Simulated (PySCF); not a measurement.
Does the answer move with the share of exact exchange?

Compound: 1-chloro-3-methyl-1-butene, C5H9Cl.
SMILES: `CC(C)/C=C/Cl`

Torsions of this conformer, `[CH3:1][CH:2]([CH3:3])/[CH:4]=[CH:5]/[Cl:6]`: C1–C2–C4–C5 118°.

PySCF, def2-SVPD basis, density fitting, gas phase, PBE0-D3(BJ)/def2-SVP geometry; singlet excitations by full TDDFT with frozen cores, triplets by Tamm–Dancoff TDDFT and ionisation energies by ΔSCF, from the lowest of the holes tried. One functional is left out:

```csv
functional,exact exchange (%),HOMO energy (eV),LUMO energy (eV),lowest singlet excitation (eV),lowest triplet excitation (eV),dipole moment (D),mean polarisability (au),vertical ionisation energy (eV)
LDA,0,-6.19,-1.30,6.06,4.32,2.011,83.1,9.22
PBE,0,-6.04,-1.08,6.02,4.13,2.000,82.1,9.02
B3LYP,20,-6.96,-0.31,6.36,4.14,2.049,79.9,9.19
BHandHLYP,50,-8.18,1.00,6.79,4.04,2.147,77.2,9.18
```

**Question.** Predict the row of PBE0 (25 % exact exchange) by straight lines through the other rows, and check it.

**Answer.** 
| property | line | computed | computed − line | B3LYP (20 %), for comparison |
| --- | --- | --- | --- | --- |
| HOMO energy (eV) | -7.15 | -7.18 | -0.03 | -6.96 |
| LUMO energy (eV) | -0.09 | -0.08 | +0.01 | -0.31 |
| lowest singlet excitation (eV) | 6.42 | 6.55 | +0.13 | 6.36 |
| lowest triplet excitation (eV) | 4.13 | 4.08 | -0.05 | 4.14 |
| dipole moment (D) | 2.073 | 2.094 | +0.021 | 2.049 |
| mean polarisability (au) | 79.8 | 79.0 | -0.8 | 79.9 |
| vertical ionisation energy (eV) | 9.16 | 9.20 | +0.04 | 9.19 |

Wall-clock times with 15 atoms in the input: TDDFT BHandHLYP/def2-SVPD, 62 s; TDDFT PBE0/def2-SVPD, 64 s; TDDFT B3LYP/def2-SVPD, 64 s; TDDFT LDA/def2-SVPD, 84 s; TDDFT PBE/def2-SVPD, 87 s. They ran on one thread (processor not recorded). The times give a sense of scale, and aren't a controlled comparison.
